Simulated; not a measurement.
Input (CCSD(T)/6-31G*):

Input:
```yaml
crystal:
  periodic: [false, false, false]
  atoms:
    - {symbol: C, position_ang: [0.00000034, -0.00879282, 0.11429267]}
    - {symbol: C, position_ang: [0.00063634, 0.06997282, 1.38676583]}
    - {symbol: C, position_ang: [-0.00016681, 0.04932928, -1.23370407]}
    - {symbol: H, position_ang: [-0.00240573, -0.82834392, 2.00699519]}
    - {symbol: H, position_ang: [0.92338430, 0.07933898, -1.80581793]}
    - {symbol: H, position_ang: [-0.92379778, 0.08594923, -1.80530386]}
basis:
  gaussian:
    orbitals: 6-31G*
total_charge: -1
magnetization: {spin_polarized: false}
correlation: {method: ccsd_t, electrons: outside_noble_gas}
```

End of the output:

```
Functional definition: HF
integrals: 0.02 GiB planned
526 factors; integrals over basis functions are off by at most 1.2e-3 eV
mean field: 0.09 GiB planned
mean field evaluation 1: about -3133.2415 eV, gradient 2.1e1 eV
mean field evaluation 2: about -3133.2465 eV, gradient 2.1e1 eV
mean field evaluation 4: about -3134.7884 eV, gradient 4.0e0 eV
mean field evaluation 8: about -3134.8577 eV, gradient 1.6e-1 eV
mean field evaluation 16: about -3134.8441 eV, gradient 7.7e-1 eV
mean field -3134.85806397 eV, -115.2039089678 hartree, gradient 5.2e-6 eV, S^2 0.000000; 0 other end points of the search recorded, 0 dependent functions left out
3 core orbitals not correlated
reference -3134.85806397 eV, -115.2039089678 hartree; 8, 8 occupied and 40, 40 virtual orbitals, 526 factors
second order -10.35753856 eV of doubles, -0.00000000 eV of singles
coupled cluster: 0.08 GiB planned
cycle   1  -10.59716488 eV  change   -2.4e-1 eV  update   9.8e-2
cycle   2  -10.96590230 eV  change   -3.7e-1 eV  update   3.1e-2
cycle   3  -11.06055688 eV  change   -9.5e-2 eV  update   1.8e-2
cycle   4  -11.06119928 eV  change   -6.4e-4 eV  update   5.7e-3
cycle   5  -11.06009423 eV  change    1.1e-3 eV  update   2.6e-3
cycle   6  -11.05945119 eV  change    6.4e-4 eV  update   9.1e-4
cycle   7  -11.05921845 eV  change    2.3e-4 eV  update   4.1e-4
cycle   8  -11.05932256 eV  change   -1.0e-4 eV  update   1.5e-4
cycle   9  -11.05930473 eV  change    1.8e-5 eV  update   4.5e-5
cycle  10  -11.05929498 eV  change    9.7e-6 eV  update   1.4e-5
perturbative correction -0.47798409 eV, -0.0175655912 hartree
Total energy: -3146.39534304 eV, -115.6278961533 hartree
```
